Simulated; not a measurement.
A made-up structure of C3H2F (charge +1), closed shell:

F1  (-0.520, -2.043, 0.806)
C2  (-0.197, -0.774, 0.305)
C3  (0.729, 0.119, -0.500)
C4  (-0.519, 0.703, 0.176)
H5  (1.713, 0.315, -1.183)
H6  (-1.205, 1.680, 0.396)
(Å)

It is relaxed with PBE-D4/def2-SVP and then PBE0-D4/def2-TZVP. Atoms count as bonded within 1.22 times the sum of their covalent radii (H–H: 0.88 Å). The end point is not checked to be a true minimum.

(1) Does its bonding change? (Judge from chemistry; the calculation decides.)

## Answers

(1) By the calculation: No: no bond forms or breaks.

Where it ends: The first stage lowers the energy by 1.80 eV in 5 steps. It ends as C₃H₂F ([F][C]1[CH][CH]1), total charge +1:
F1  (-0.464, -1.824, 0.719)
C2  (-0.176, -0.691, 0.273)
C3  (0.651, 0.106, -0.446)
C4  (-0.464, 0.628, 0.157)
H5  (1.529, 0.281, -1.056)
H6  (-1.076, 1.500, 0.354)
(Å)

Labels in which every atom is bracketed show which atoms are joined, not bond orders.

For scale, one of the runs: PBE0-D4/def2-TZVP relaxation, 136 basis functions, launched by `dft run in.yaml --threads 2 --pin off --events-out ev --progress --plain --max-ram 4352MiB`. The run took about 11 s on 2 CPU threads of an Arm Neoverse V1 (shared host).
